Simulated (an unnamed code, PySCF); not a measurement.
Species: sum formula SiHCl, net charge 0, singlet state. SMILES: [SiH]Cl
Geometry: optimised at B3LYP-D3(BJ)/def2-TZVP (unnamed code).
Unstable Hartree-Fock reference: [SiH]Cl.

Wanted: enthalpy of formation at 298 K (from the atomisation energy, B3LYP-D3(BJ)/def2-TZVP harmonic zero-point and thermal terms from PySCF, and the atoms' enthalpies of formation in the G2/97 table, which holds older values for B and Si; no spin-orbit terms, and no core term in the frozen-core levels), in kcal/mol. Cores are frozen in the correlated levels unless marked. Open shells are spin-unrestricted. No spin-orbit coupling. Non-relativistic. The coupled-cluster limit lacks core correlation, which all-electron functionals hold. Basis-set limits of correlation are two-point, X^-3; Hartree-Fock from the larger set (for Q and 5 zeta extrapolated as (X+1)exp(-9√X)). [CCSD(T)-MP2]/basis is that difference in the basis named.

```tsv
level	program	enthalpy of formation at 298 K (kcal/mol)	minus last row
HF/def2-TZVPD	PySCF	64.7	53.2
HF/def2-QZVPPD	unnamed code	64.3	52.8
TPSS/def2-TZVPD	PySCF	10.9	-0.6
TPSS-D3(BJ)/def2-TZVPD	PySCF + dftd3	9.4	-2.1
BHLYP-D4/def2-TZVPD	unnamed code + dftd4	18.7	7.2
MP2/6-31G*	unnamed code	38.5	27.0
MP2/def2-QZVPPD	unnamed code	13.2	1.7
RI-MP2/aug-cc-pV(T+d)Z	unnamed code	16.3	4.8
RI-MP2/CBS(def2-TZVPP,def2-QZVPP)	unnamed code	10.7	-0.8
SCS-MP2/6-31G	unnamed code	72.6	61.1
CCSD/aug-cc-pV(Q+d)Z	unnamed code	17.7	6.2
CCSD/CBS(def2-TZVPPD,def2-QZVPPD)	unnamed code	15.8	4.3
CCSD(T)/cc-pV(D+d)Z	unnamed code	31.2	19.7
RI-MP2/CBS(aug-cc-pV(T+d)Z,aug-cc-pV(Q+d)Z)+[CCSD(T)-MP2]/aug-cc-pV(D+d)Z	unnamed code	11.4	-0.1
CCSD(T)/CBS(cc-pV(Q+d)Z,cc-pV(5+d)Z)	unnamed code	11.5	0.0
```
